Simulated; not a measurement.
We consider fcc Cu, described by PBEsol (PAW).

Run with plane-wave cutoff 520 eV, 18×18×18 k mesh, Fermi–Dirac smearing 0.1 eV, perturbation theory, force constants from a 6×6×6 q mesh, no spin polarisation, scalar-relativistic PAW data made under PBE.

Quasi-harmonic results against temperature at zero pressure (zero-point motion included, B isothermal):

```
T (K)   a (Å)  linear α (10⁻⁶/K)  B (GPa)  C_P (J/K per mol of atoms)  Grüneisen γ
-----  ------  -----------------  -------  --------------------------  -----------
100    3.5716               9.21    163.3                       15.47         2.01
200    3.5759              13.71    159.7                       22.37         2.05
300    3.5811              15.21    155.7                       24.41         2.07
400    3.5867              16.09    151.6                       25.41         2.08
500    3.5927              16.80    147.4                       26.10         2.09
700    3.6052              18.15    138.7                       27.23         2.11
1000   3.6261              20.47    124.8                       28.94         2.15
```

The crystal is taken as a harmonic solid at every temperature: melting, phase changes and anharmonicity beyond the change of volume are not seen.
